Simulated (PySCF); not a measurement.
The first ionisation energy along the noble gases

All values are computed (PySCF 2.14, energy differences of UHF-based or UKS calculations, no spin-orbit coupling). Values in eV. The last column holds reference values (NIST; (s) semi-empirical, (t) theoretical, else measured). Unmarked ones compare directly (S terms, centres of terms, or small fine structure); those marked * lie between the lowest fine-structure levels and include a spin-orbit shift.

```json
{"element": "Ne (aug-cc-pCVTZ-DK, spin-free X2C)", "configurations": "[Ne] → [He] 2s2 2p5", "LDA": "22.197", "PBE": "21.664", "SCS-MP2 (valence)": "21.503", "MP2 (valence and next inner shell)": "21.667", "CCSD (valence)": "21.374", "CCSD(T) (valence)": "21.446", "reference": "21.597"}
{"element": "Ar (aug-cc-pCVTZ-DK, spin-free X2C)", "configurations": "[Ar] → [Ne] 3s2 3p5", "LDA": "15.980", "PBE": "15.695", "SCS-MP2 (valence)": "15.623", "MP2 (valence and next inner shell)": "15.750", "CCSD (valence)": "15.536", "CCSD(T) (valence)": "15.594", "reference": "15.819"}
{"element": "Xe (aug-cc-pwCVTZ-DK3, spin-free X2C)", "configurations": "[Xe] → [Kr] 4d10 5s2 5p5", "LDA": "12.625", "PBE": "12.329", "SCS-MP2 (valence)": "12.231", "MP2 (valence and next inner shell)": "12.457", "CCSD (valence)": "12.194", "CCSD(T) (valence)": "12.241", "reference": "12.565"}
{"element": "Rn (aug-cc-pwCVTZ-DK3, spin-free X2C)", "configurations": "[Rn] → [Xe] 4f14 5d10 6s2 6p5", "LDA": "11.921", "PBE": "11.606", "SCS-MP2 (valence)": "11.478", "MP2 (valence and next inner shell)": "11.731", "CCSD (valence)": "11.463", "CCSD(T) (valence)": "11.509", "reference": "10.748 *"}
```

Question: Which of these methods has the smallest mean absolute error against the measured values here?

Answer: MP2 (valence and next inner shell), with 0.083 eV.

```json
{"method": "LDA", "elements": "3", "mean error (eV)": "0.274", "mean absolute error (eV)": "0.274", "largest error (eV)": "0.600"}
{"method": "PBE", "elements": "3", "mean error (eV)": "-0.098", "mean absolute error (eV)": "0.142", "largest error (eV)": "-0.236"}
{"method": "SCS-MP2 (valence)", "elements": "3", "mean error (eV)": "-0.208", "mean absolute error (eV)": "0.208", "largest error (eV)": "-0.334"}
{"method": "MP2 (valence and next inner shell)", "elements": "3", "mean error (eV)": "-0.036", "mean absolute error (eV)": "0.083", "largest error (eV)": "-0.109"}
{"method": "CCSD (valence)", "elements": "3", "mean error (eV)": "-0.292", "mean absolute error (eV)": "0.292", "largest error (eV)": "-0.371"}
{"method": "CCSD(T) (valence)", "elements": "3", "mean error (eV)": "-0.233", "mean absolute error (eV)": "0.233", "largest error (eV)": "-0.324"}
```

Errors include the incompleteness of the basis and the frozen core.

"Valence" correlates the outer s and p shells and, in groups 3 to 12 and the f block, the outer d or f shell, open or full, or the next shell where the ion has no valence electron left; the wider scheme adds the next inner shell.
